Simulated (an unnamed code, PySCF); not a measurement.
Complex: HCl (SMILES Cl) (first 2 atoms) with HCl (SMILES Cl); geometry from B3LYP-D3(BJ)/def2-TZVP, rigid monomers moved along the line of their centres of mass till Cl1···H4 is 2.24 Å.
(charge 0, multiplicity 1):
```xyz
4

Cl    -0.16304     0.37939    -0.10163
H      0.96354    -0.22873    -0.19615
Cl     0.34507     0.15186     3.35370
H     -0.02798     0.33719     2.13484
```

Interaction energies are E(AB) − E(A) − E(B) at the monomers' geometry in the complex; basis-set methods are counterpoise corrected.

Frozen-core correlation. CBS(a, b) extrapolates the correlation energy as X⁻³ and adds the Hartree–Fock energy of set b.

Run with the unnamed code (Gaussian orbitals); PySCF for the dispersion terms. Each number belongs to the level named beside it.

PBE/def2-TZVPPD gives -1.56 kcal/mol for the interaction energy.

How do the other levels lie against it? Give each less PBE: PBE-D3(BJ)/def2-TZVPPD, r2SCAN/def2-TZVPPD, PBE0/def2-TZVPPD, wB97M-V/def2-TZVPPD, MP2/CBS(aug-cc-pV(T+d)Z, aug-cc-pV(Q+d)Z), MP2/CBS(aug-cc-pV(T+d)Z, aug-cc-pV(Q+d)Z) + ΔCCSD(T)/aug-cc-pV(T+d)Z.

PBE-D3(BJ)/def2-TZVPPD -0.74; r2SCAN/def2-TZVPPD -0.01; PBE0/def2-TZVPPD 0.29; wB97M-V/def2-TZVPPD 0.41; MP2/CBS(aug-cc-pV(T+d)Z, aug-cc-pV(Q+d)Z) -0.25; MP2/CBS(aug-cc-pV(T+d)Z, aug-cc-pV(Q+d)Z) + ΔCCSD(T)/aug-cc-pV(T+d)Z 0.25 kcal/mol. 3 of 6 lie above PBE; the widest gap is to PBE-D3(BJ)/def2-TZVPPD.

The unnamed code is a quantum-chemistry and plane-wave program.
